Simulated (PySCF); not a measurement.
# MgH (SMILES [MgH]): USVWN5/ccECP-cc-pVTZ (core potential)

What is the energy change on altering one bond length of MgH at USVWN5/ccECP-cc-pVTZ (core potential)? 

The results are computed with PySCF 2.14.0.

6 further runs of the same task are left out: 6 set aside as unsound or not needed.

### Step 1. The molecule

MgH: 2 atoms, total charge 0, spin state doublet. As SMILES, `[MgH]`. The coordinates come from a PBE0-D4/def2-TZVP relaxation.

Bond lengths: Mg1–H2 1.743 Å.

### Step 2. The energy at USVWN5/ccECP-cc-pVTZ (core potential)

Input file mol.xyz:

```xyz
2

Mg    -0.742670     0.243830    -0.385720
H      0.742670    -0.243830     0.385720
```

Input file job.py:

```python
from pyscf import gto, dft

mol = gto.M(
    atom='mol.xyz',
    spin=1,
    basis='ccecp-cc-pvtz',
    ecp={'Mg': 'ccecp', 'H': 'ccecp'},
    charge=0,
    max_memory=1860,
    verbose=3,
)

mf = dft.UKS(mol, xc='svwn')
mf.conv_tol = 1e-10
mf.grids.level = 5
mf.kernel()
if not mf.converged:
    mf = mf.newton().run(mf.mo_coeff, mf.mo_occ)

etot = mf.e_tot
print('E(%s) = %.9f' % ('SVWN5', etot))
```

Started as:

```console
$ OMP_NUM_THREADS=1 python job.py
```

The log of the run:

```text
converged SCF energy = -1.35259425299014  <S^2> = 0.7513658  2S+1 = 2.0013653
E(SVWN5) = -1.352594253
```

It took 2 s on 1 thread of Arm Neoverse V1, shared host; peak memory 0.16 GiB.

### Step 3. The distorted shape

Input file run.py:

```python
from pyscf import gto, dft

mol = gto.Mole()
mol.atom = '''
Mg    -6.455841     2.119553    -3.352966
H      1.403443    -0.460772     0.728905
'''
mol.verbose = 3
mol.unit = 'bohr'
mol.charge = 0
mol.spin = 1
mol.max_memory = 1860
mol.basis = 'ccecp-cc-pvtz'
mol.ecp = 'ccecp'
mol.build()

mf = dft.UKS(mol)
mf.xc = 'svwn'
mf.conv_tol = 1e-10
mf.grids.level = 5
mf.kernel()
if not mf.converged:
    mf = mf.newton().run(mf.mo_coeff, mf.mo_occ)

etot = mf.e_tot
print(f'total energy: {etot:.8f} hartree')
```

Started as:

```console
$ OMP_NUM_THREADS=1 python run.py
```

The log of the run:

```text
converged SCF energy = -1.294242575941  <S^2> = 0.75017425  2S+1 = 2.0001742
total energy: -1.29424258 hartree
```

Run time: 2.5 s. Hardware: 1 thread of Arm Neoverse V1, shared host; peak memory 0.16 GiB.

### Step 4. What came out

Level: USVWN5/ccECP-cc-pVTZ (core potential).

```
                                                          quantity        value
                                         first shape: total energy  -1.35259 Eh
                                        first shape: dipole moment       1.19 D
                   first shape: HOMO energy (highest over α and β)     -4.02 eV
                    first shape: LUMO energy (lowest over α and β)     -2.91 eV
                                                 first shape: ⟨S²⟩        0.751
                                     distorted shape: total energy  -1.29424 Eh
                                    distorted shape: dipole moment       0.16 D
               distorted shape: HOMO energy (highest over α and β)     -4.70 eV
                distorted shape: LUMO energy (lowest over α and β)     -3.32 eV
                                             distorted shape: ⟨S²⟩        0.750
energy change with the Mg1–H2 bond stretched from 1.743 to 4.881 Å     1.588 eV
```

In words: With the Mg1–H2 bond stretched from 1.743 to 4.881 Å the energy rises by 1.59 eV (37 kcal/mol). The first shape isn't relaxed at this level, so the change isn't measured from a minimum.
